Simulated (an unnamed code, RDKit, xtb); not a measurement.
Species: methane, CH4, charge 0, multiplicity 1. SMILES: C

Atoms: C1, H2, H3, H4, H5. Bonds: C1-H2, C1-H3, C1-H4, C1-H5.

Optimised bond lengths (Å) and angles (degrees) at several levels: UFF with RDKit; GFN1-xTB with xtb; GFN2-xTB with xtb; HF/def2-TZVP with the unnamed code; SVWN5/def2-TZVP with the unnamed code; B3LYP-D3(BJ)/def2-TZVP with the unnamed code; wB97X-V/def2-TZVP with the unnamed code.

| coordinate | UFF | GFN1-xTB | GFN2-xTB | HF/def2-TZVP | SVWN5/def2-TZVP | B3LYP-D3(BJ)/def2-TZVP | wB97X-V/def2-TZVP |
|---|---|---|---|---|---|---|---|
| C1-H2 | 1.109 | 1.086 | 1.082 | 1.083 | 1.098 | 1.089 | 1.091 |
| H2-C1-H3 | 109.5 | 109.5 | 109.5 | 109.5 | 109.5 | 109.5 | 109.5 |
